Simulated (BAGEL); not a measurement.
# A workflow on C5H6 (cyclopentadiene), part 2 of 3

BAGEL 1.2.2. Earlier steps stand in the parts before.

## (3) State gradients and their coupling at CASSCF(4,4)/6-31G (density fitting with svp-jkfit, 4 states averaged) (run 2)

Contents of calc.json:

```json
{ "bagel" : [

{
  "title" : "molecule",
  "basis" : "6-31g",
  "df_basis" : "svp-jkfit",
  "angstrom" : false,
  "geometry" : [
    { "atom" : "C", "xyz" : [    -2.25047484,     0.82316470,    -0.47847865 ] },
    { "atom" : "C", "xyz" : [    -1.37572062,     0.02910178,     1.76576009 ] },
    { "atom" : "C", "xyz" : [     1.31524938,    -0.76496114,     1.47738788 ] },
    { "atom" : "C", "xyz" : [     1.84418373,    -0.30613563,    -1.25477815 ] },
    { "atom" : "C", "xyz" : [    -0.24453056,     0.61491688,    -2.35988998 ] },
    { "atom" : "H", "xyz" : [    -4.13755535,     1.51310371,    -0.86152614 ] },
    { "atom" : "H", "xyz" : [    -2.40996773,    -0.04459754,     3.52641792 ] },
    { "atom" : "H", "xyz" : [     1.59776344,    -2.75314199,     1.99933024 ] },
    { "atom" : "H", "xyz" : [     2.58155486,     0.32711159,     2.70608781 ] },
    { "atom" : "H", "xyz" : [     3.64263608,    -0.67501017,    -2.15164217 ] },
    { "atom" : "H", "xyz" : [    -0.43955030,     1.12911136,    -4.33011844 ] }
  ]
},

{ "title" : "hf" },

{
  "title" : "forces",
  "dipole" : true,
  "grads" : [
    { "title" : "force", "target" : 0 },
    { "title" : "force", "target" : 1 },
    { "title" : "nacme", "target" : 0, "target2" : 1, "nacmtype" : "full" }
  ],
  "method" : [
    {
      "title" : "casscf",
      "nstate" : 4,
      "nact" : 4,
      "nclosed" : 16,
      "active" : [17, 18, 19, 21],
      "maxiter" : 200,
      "natocc" : true
    }
  ]
}

]}
```

On the command line:

```bash
BAGEL_NUM_THREADS=1 BAGEL calc.json > calc.out
```

Standard output:

```text
* using 1 threads per process

  ===============================================================
  ===============================================================

  *** Geometry ***

  { "atom" : "C", "xyz" : [     -2.250475,      0.823165,     -0.478479 ] },
  { "atom" : "C", "xyz" : [     -1.375721,      0.029102,      1.765760 ] },
  { "atom" : "C", "xyz" : [      1.315249,     -0.764961,      1.477388 ] },
  { "atom" : "C", "xyz" : [      1.844184,     -0.306136,     -1.254778 ] },
  { "atom" : "C", "xyz" : [     -0.244531,      0.614917,     -2.359890 ] },
  { "atom" : "H", "xyz" : [     -4.137555,      1.513104,     -0.861526 ] },
  { "atom" : "H", "xyz" : [     -2.409968,     -0.044598,      3.526418 ] },
  { "atom" : "H", "xyz" : [      1.597763,     -2.753142,      1.999330 ] },
  { "atom" : "H", "xyz" : [      2.581555,      0.327112,      2.706088 ] },
  { "atom" : "H", "xyz" : [      3.642636,     -0.675010,     -2.151642 ] },
  { "atom" : "H", "xyz" : [     -0.439550,      1.129111,     -4.330118 ] },

  Number of auxiliary basis functions:      483

  Since a DF basis is specified, we compute 2- and 3-index integrals:
    o Being stored without compression. Storage requirement is 0.013 GB

  Number of basis functions:       57
  Number of electrons      :       36

    * METHOD: MOLECULE                             0.17

  *** RHF ***

  === Nuclear Repulsion ===
   157.4139124282

      * DIIS with orbital gradients will be used.

  === RHF iteration (6-31g) ===
      0       -192.60736783          0.01661217           0.03
      1       -192.70586533          0.00488601           0.03
      2       -192.71663715          0.00166886           0.03
      3       -192.71786459          0.00024754           0.03
      4       -192.71789706          0.00012247           0.03
      5       -192.71790556          0.00002287           0.03
      6       -192.71790610          0.00000744           0.03
      7       -192.71790614          0.00000219           0.03
      8       -192.71790614          0.00000029           0.03
      9       -192.71790614          0.00000009           0.03
     10       -192.71790614          0.00000003           0.03
     11       -192.71790614          0.00000001           0.03
     12       -192.71790614          0.00000000           0.03
    * SCF iteration converged.

    * Permanent dipole moment:
           (   -0.107298,     0.062507,    -0.121347) a.u.

    * METHOD: HF                                   0.44

  The gradients will be computed analytically.
  ---------------------------
      CASSCF calculation
  ---------------------------

    ==== Active orbitals : =====
         Orbital 17
         Orbital 18
         Orbital 19
         Orbital 21
    ============================

    * nstate   :      4
    * nclosed  :     16
    * nact     :      4
    * nvirt    :     37
  === CASSCF iteration (6-31g) ===

    * Using the second-order algorithm

      0  0      -192.75455431     5.27e-03      0.02
      0  1      -192.48281914     0.00e+00      0.02
      0  2      -192.47508238     0.00e+00      0.02
      0  3      -192.34767655     0.00e+00      0.02

      1  0      -192.76557720     9.06e-04      0.13
      1  1      -192.51539523     0.00e+00      0.13
      1  2      -192.47370460     0.00e+00      0.13
      1  3      -192.35123775     0.00e+00      0.13

      2  0      -192.76684204     1.76e-04      0.15
      2  1      -192.51639834     0.00e+00      0.15
      2  2      -192.47383506     0.00e+00      0.15
      2  3      -192.35014189     0.00e+00      0.15

      3  0      -192.76694720     3.07e-05      0.15
[... 30 lines of this table left out ...]
      9  1      -192.51625871     0.00e+00      0.12
      9  2      -192.47404754     0.00e+00      0.12
      9  3      -192.34998872     0.00e+00      0.12

     10  0      -192.76696536     9.42e-09      0.12
     10  1      -192.51625869     0.00e+00      0.12
     10  2      -192.47404757     0.00e+00      0.12
     10  3      -192.34998870     0.00e+00      0.12

    * Second-order optimization converged. *

     guess   0:   closed 11..                 open ....
     guess   1:   closed 1...                 open .11.
     guess   2:   closed .1..                 open 1.1.
     guess   3:   closed 1...                 open .1.1

  === FCI iteration ===

      0  0      -192.71938409     2.75e-02      0.00
      0  1      -192.45079278     2.04e-02      0.00
      0  2      -192.38017243     3.19e-02      0.00
      0  3      -192.27083346     3.12e-02      0.00

      1  0      -192.76469664     8.10e-03      0.00
      1  1      -192.47168172     5.89e-03      0.00
      1  2      -192.46416638     2.09e-02      0.00
      1  3      -192.33049193     7.39e-03      0.00

      2  0      -192.76694345     7.03e-04      0.00
      2  1      -192.51369234     6.13e-03      0.00
      2  2      -192.47398720     7.54e-04      0.00
      2  3      -192.34737585     4.57e-03      0.00

      3  0      -192.76696536     2.05e-09      0.00
      3  1      -192.51625869     6.97e-08      0.00
      3  2      -192.47404619     1.39e-04      0.00
      3  3      -192.34998870     7.08e-08      0.00

      4  0 *    -192.76696536     9.91e-16      0.00
      4  1 *    -192.51625869     2.28e-15      0.00
      4  2 *    -192.47404757     2.18e-13      0.00
      4  3 *    -192.34998870     1.12e-15      0.00

     * ci vector, state   0, <S^2> = -0.0000
       22..    -0.9379552641
       2.2.     0.1725040242
       b2a.    -0.1317842577
       a2b.    -0.1317842577
       baab     0.1064886782
       abba     0.1064886782
       2..2     0.0797990195
       .2.2     0.0785044894
       baba     0.0742762937
       abab     0.0742762937
       .22.     0.0613949966

     * ci vector, state   1, <S^2> = -0.0000
       2.2.     0.5410512162
       a2b.     0.3834163320
       b2a.     0.3834163320
       2b.a    -0.3230102804
       2a.b    -0.3230102804
       2..2    -0.2587377061
       .22.    -0.2101751747
       .2.2     0.1436155565
       abab    -0.1261961805
       baba    -0.1261961805
       aabb    -0.1119259531
       bbaa    -0.1119259531
       a.b2     0.0695661324
       b.a2     0.0695661324

     * ci vector, state   2, <S^2> = 0.0000
       2ab.    -0.6906657589
       2ba.    -0.6906657589
       ba2.    -0.1327069591
       ab2.    -0.1327069591

     * ci vector, state   3, <S^2> = -0.0000
       2.2.     0.5154319938
       b2a.    -0.5041616667
       a2b.    -0.5041616667
       22..     0.2790493455
       2..2    -0.1485902452
       2a.b    -0.1188709485
       2b.a    -0.1188709485
       baab     0.1165989642
       abba     0.1165989642
       .b2a    -0.1081021017
       .a2b    -0.1081021017
       abab     0.1069637692
       baba     0.1069637692
       .22.    -0.1013930049
       b.a2    -0.0658229224
       a.b2    -0.0658229224
       ..22    -0.0520806001
    * Permanent dipole moment: CASSCF unrelaxed dipole moment: 0
           (   -0.080589,     0.046986,    -0.091144) a.u.

    * Permanent dipole moment: CASSCF unrelaxed dipole moment: 1
           (   -0.034411,     0.020291,    -0.038881) a.u.

    * Permanent dipole moment: CASSCF unrelaxed dipole moment: 2
           (    0.053589,    -0.030630,     0.060378) a.u.

    * Permanent dipole moment: CASSCF unrelaxed dipole moment: 3
           (   -0.417967,     0.242235,    -0.472407) a.u.

    * Permanent dipole moment: CASSCF unrelaxed dipole moment: 1 - 0
           (   -0.103011,     0.059593,    -0.116386) a.u.

    * Permanent dipole moment: CASSCF unrelaxed dipole moment: 2 - 0
           (   -0.795594,     0.083015,     0.746446) a.u.

    * Permanent dipole moment: CASSCF unrelaxed dipole moment: 2 - 1
           (   -0.429879,     0.044547,     0.403163) a.u.

    * Permanent dipole moment: CASSCF unrelaxed dipole moment: 3 - 0
           (    0.900664,    -0.521192,     1.017936) a.u.

    * Permanent dipole moment: CASSCF unrelaxed dipole moment: 3 - 1
           (   -0.005021,     0.002939,    -0.005761) a.u.

    * Permanent dipole moment: CASSCF unrelaxed dipole moment: 3 - 2
           (    1.273437,    -0.132646,    -1.194661) a.u.

  * CASSCF dipole moments

    * State             0 :   (   -0.080589,     0.046986,    -0.091144) a.u.

    * State             1 :   (   -0.034411,     0.020291,    -0.038881) a.u.

    * State             2 :   (    0.053589,    -0.030630,     0.060378) a.u.

    * State             3 :   (   -0.417967,     0.242235,    -0.472407) a.u.

    * Transition    1 - 0 :   (   -0.103011,     0.059593,    -0.116386) a.u.
    * Oscillator strength :   0.004631 a.u.

    * Transition    2 - 0 :   (   -0.795594,     0.083015,     0.746446) a.u.
    * Oscillator strength :   0.233757 a.u.

    * Transition    2 - 1 :   (   -0.429879,     0.044547,     0.403163) a.u.
    * Oscillator strength :   0.009830 a.u.

    * Transition    3 - 0 :   (    0.900664,    -0.521192,     1.017936) a.u.
    * Oscillator strength :   0.589057 a.u.

    * Transition    3 - 1 :   (   -0.005021,     0.002939,    -0.005761) a.u.
    * Oscillator strength :   0.000007 a.u.

    * Transition    3 - 2 :   (    1.273437,    -0.132646,    -1.194661) a.u.
    * Oscillator strength :   0.253614 a.u.

    * Permanent dipole moment: Unrelaxed
           (   -0.080589,     0.046986,    -0.091144) a.u.

  === CASSCF Z-vector iteration ===

         0      0.0003515090     0.0019358355      0.06
         1      0.0001920098     0.0018071178      0.06
         2      0.0002158935     0.0015967433      0.06
         3      0.0000760650     0.0011533697      0.06
         4      0.0000495399     0.0008952180      0.06
         5      0.0000351634     0.0008583122      0.06
         6      0.0000524904     0.0007604565      0.06
         7      0.0000491223     0.0004682920      0.06
         8      0.0000271409     0.0002816911      0.06
         9      0.0000107819     0.0002134681      0.06
        10      0.0000072242     0.0002122660      0.06
        11      0.0000074415     0.0001878155      0.06
        12      0.0000071935     0.0001591211      0.06
        13      0.0000036350     0.0001456539      0.06
        14      0.0000042306     0.0001301386      0.06
        15      0.0000051590     0.0001045900      0.06
[... 12 lines of this table left out ...]
        28      0.0000000152     0.0000004056      0.06
        29      0.0000000168     0.0000004033      0.06
        30      0.0000000247     0.0000003187      0.06
        31      0.0000000156     0.0000001594      0.06
        32      0.0000000095     0.0000000822      0.06
        33      0.0000000040     0.0000000335      0.06
        34      0.0000000020     0.0000000153      0.06
        35      0.0000000007     0.0000000058      0.06
    * Permanent dipole moment: Relaxed
           (   -0.074024,     0.043233,    -0.083729) a.u.

  * Nuclear energy gradient

    o Atom   0
        x          0.0252492081
        y         -0.0106300414
        z          0.0110751151
    o Atom   1
        x          0.0093096163
        y          0.0022186823
        z         -0.0222695181
    o Atom   2
        x         -0.0228834911
        y          0.0130654578
        z         -0.0258503927
    o Atom   3
        x         -0.0223834545
        y          0.0054862384
        z          0.0074496976
    o Atom   4
        x          0.0083871163
        y         -0.0088092375
        z          0.0269797727
    o Atom   5
        x         -0.0078918805
        y          0.0027592603
        z         -0.0011733518
    o Atom   6
        x         -0.0044308461
        y         -0.0001741117
        z          0.0069725326
    o Atom   7
        x          0.0021245041
        y         -0.0080177302
        z          0.0031551743
    o Atom   8
        x          0.0057860738
        y          0.0034981895
        z          0.0057873092
    o Atom   9
        x          0.0071375850
        y         -0.0013936854
        z         -0.0038951235
    o Atom  10
        x         -0.0004044316
        y          0.0019969777
        z         -0.0082312152
  * Gradient computed with                              3.61

    * Permanent dipole moment: Unrelaxed
           (   -0.034411,     0.020291,    -0.038881) a.u.

  === CASSCF Z-vector iteration ===

         0      0.0006763705     0.0032624798      0.06
         1      0.0003928821     0.0033577067      0.06
         2      0.0003438872     0.0029449286      0.06
         3      0.0001590848     0.0020049123      0.06
         4      0.0000890456     0.0016512326      0.06
         5      0.0000958206     0.0016223209      0.06
         6      0.0000918874     0.0012573060      0.06
         7      0.0000548836     0.0010174911      0.06
         8      0.0000362918     0.0009837212      0.06
         9      0.0000392174     0.0009669896      0.06
        10      0.0000332298     0.0008462637      0.06
        11      0.0000205356     0.0007253741      0.06
        12      0.0000238938     0.0006441879      0.06
        13      0.0000202911     0.0005497295      0.06
        14      0.0000257560     0.0004322987      0.06
        15      0.0000212544     0.0002429328      0.06
[... 16 lines of this table left out ...]
        32      0.0000000059     0.0000000627      0.06
        33      0.0000000036     0.0000000476      0.06
        34      0.0000000024     0.0000000377      0.06
        35      0.0000000024     0.0000000258      0.06
        36      0.0000000017     0.0000000170      0.06
        37      0.0000000012     0.0000000126      0.06
        38      0.0000000007     0.0000000093      0.06
        39      0.0000000004     0.0000000074      0.06
    * Permanent dipole moment: Relaxed
           (   -0.082083,     0.047887,    -0.092764) a.u.

  * Nuclear energy gradient

    o Atom   0
        x          0.0477345590
        y         -0.0565696297
        z          0.1800507772
    o Atom   1
        x         -0.0393527048
        y          0.0494217952
        z         -0.1605199755
    o Atom   2
        x         -0.0251391886
        y          0.0144367624
        z         -0.0284081113
    o Atom   3
        x         -0.1515406476
        y          0.0611187835
        z         -0.0552633050
    o Atom   4
        x          0.1696750644
        y         -0.0692655632
        z          0.0657086036
    o Atom   5
        x         -0.0100117789
        y          0.0031310433
        z          0.0002691875
    o Atom   6
        x         -0.0060588772
        y          0.0001016659
        z          0.0079915322
    o Atom   7
        x          0.0009733646
        y         -0.0066202918
        z          0.0017796761
    o Atom   8
        x          0.0042538899
        y          0.0036579458
        z          0.0041306666
    o Atom   9
        x          0.0082781264
        y         -0.0013893480
        z         -0.0054646910
    o Atom  10
        x          0.0011881929
        y          0.0019768367
        z         -0.0102743604
  * Gradient computed with                              3.92

  === NACME evaluation ===

    * NACME Target states: 0 - 1
    * Energy gap is:       -6.8220758806 eV

    * Permanent dipole moment: Transition dipole moment between 0 - 1
           (   -0.103011,     0.059593,    -0.116386) a.u.

    * Oscillator strength for transition between 0 - 1 -0.004631 a.u.

  === CASSCF Z-vector iteration ===

         0      0.0001504967     0.0011589453      0.06
         1      0.0000680569     0.0009558207      0.06
         2      0.0000745908     0.0009277709      0.06
         3      0.0000530162     0.0006920621      0.06
         4      0.0000334671     0.0006084871      0.06
         5      0.0000333306     0.0006086389      0.06
         6      0.0000274629     0.0005118143      0.06
         7      0.0000181700     0.0004214164      0.06
         8      0.0000125934     0.0003966417      0.06
         9      0.0000114478     0.0003966335      0.06
        10      0.0000120362     0.0003729635      0.06
        11      0.0000107108     0.0003380069      0.06
        12      0.0000119820     0.0003016526      0.06
        13      0.0000135912     0.0002507367      0.06
        14      0.0000108620     0.0001541469      0.06
        15      0.0000062822     0.0000770239      0.06
[... 13 lines of this table left out ...]
        29      0.0000000261     0.0000003326      0.06
        30      0.0000000219     0.0000001628      0.06
        31      0.0000000079     0.0000000806      0.06
        32      0.0000000041     0.0000000485      0.06
        33      0.0000000029     0.0000000287      0.06
        34      0.0000000013     0.0000000199      0.06
        35      0.0000000010     0.0000000152      0.06
        36      0.0000000008     0.0000000090      0.06
    * Permanent dipole moment: Relaxed
           (   -0.126124,     0.072988,    -0.142514) a.u.

  * Nuclear energy gradient

    o Atom   0
        x          0.1533819544
        y          0.0248979820
        z         -0.3217203219
    o Atom   1
        x          0.0525740393
        y         -0.0533913773
        z          0.1595799311
    o Atom   2
        x         -0.0370499109
        y          0.0213490035
        z         -0.0418647663
    o Atom   3
        x          0.1494221390
        y         -0.0634717614
        z          0.0687215605
    o Atom   4
        x         -0.3253832454
        y          0.0746386221
        z          0.1273253078
    o Atom   5
        x          0.0002998519
        y          0.0004904427
        z         -0.0025093813
    o Atom   6
        x          0.0022000972
        y         -0.0008002017
        z          0.0004563494
    o Atom   7
        x         -0.0088397658
        y          0.0071817458
        z         -0.0102171439
    o Atom   8
        x         -0.0099645393
        y          0.0037478598
        z         -0.0110411099
    o Atom   9
        x          0.0002335370
        y         -0.0006097168
        z          0.0022937041
    o Atom  10
        x         -0.0024548555
        y          0.0007698524
        z          0.0000717890
  * Gradient computed with                              3.70

    * METHOD: FORCES                              12.70

  ===============================================================
```

It took 14 s on 1 thread of Arm Neoverse V2, shared host.

The roots found:

```csv
excited state,energy (eV)
1,6.822
2,7.971
3,11.347
```

[end of part 2 of 3]
